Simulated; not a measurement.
`FC1(S)C=N1` + H₂ → `FC1C=N1` + H₂S at 298.15 K and 1 bar (hydrogenolysis of a C–S bond).

Gas-phase electronic energies from the program, PBE0-D4/def2-TZVP geometries. CCSD(T)/CBS is the MP2 limit (def2-TZVPP, def2-QZVPP) plus CCSD(T) − MP2 in def2-TZVPP, frozen cores. This one scheme is used for every species. One conformer a species, not always the lowest.

```tsv
species	CCSD(T)/CBS energy (Eh)	H − E (kJ/mol)	S (J/(mol·K))
`FC1(S)C=N1`	-629.47985	112.8	304.4
H₂	-1.17544	35.1	130.4
`FC1C=N1`	-231.70883	111.8	264.3
H₂S	-398.97279	49.9	205.7
```

H − E and S are ideal-gas, rigid-rotor, harmonic terms from PBE0-D4/def2-TZVP, for one conformer and one mirror image of each species. For small species the MP2-based limit differs from directly extrapolated CCSD(T) by up to some mEh (0.8 for H₂); such offsets cancel only in part. 1 Eh = 2625.50 kJ/mol, R = 8.31446 J/(mol·K).

Problem. By hand: ΔE, ΔH, ΔS and ΔG.

Solution. ΔE = (-231.70883) + (-398.97279) − (-629.47985) − (-1.17544) = -0.02633 Eh = -69.1 kJ/mol. Δ(H − E) = 111.8 + 49.9 − 112.8 − 35.1 = 13.8, so ΔH = -55.3 kJ/mol. ΔS = 264.3 + 205.7 − 304.4 − 130.4 = 35.2 J/(mol·K). ΔG = -55.3 − 298.15 × (35.2)/1000 = -65.8 kJ/mol.

Problem. By hand: the equilibrium constant, and the temperature at which ΔG would vanish if ΔH and ΔS stayed fixed.

Solution. log₁₀ K = −ΔG/(RT ln 10) = 11.5. ΔH and −TΔS have one sign here, so there is no such temperature.

ΔH outweighs TΔS. A doubt of 5 kJ/mol in ΔE shifts log₁₀ K by 0.9 here. Other conformers and mirror images would add mixing entropy, several J/(mol·K) or more a flexible species. These are equilibria of isolated gas molecules and say nothing of rates. Largest T1 diagnostic: 0.012 (customary marks: 0.02 for closed shells, 0.045 for open ones).

Wall times of runs on species here (2 to 7 atoms): PBE0-D4/def2-TZVPP single point (4 runs), 0.05 to 3.2 s each; CCSD(T)/def2-QZVPP single point (2 runs), 0.15 to 8 s each; PBE0-D4/def2-TZVP relaxation (4 runs), 0.15 to 33 s each; CCSD(T)/def2-TZVPP single point (4 runs), 0.1 to 95 s each; MP2/def2-QZVPP single point (2 runs), 8.5 to 20 s each; PBE0-D4/def2-TZVP vibrational analysis (4 runs), 0.15 s to 1.9 min each. They ran on 2 threads of Arm Neoverse V1 (where recorded). Some hosts were shared with other jobs. The program was a development build.
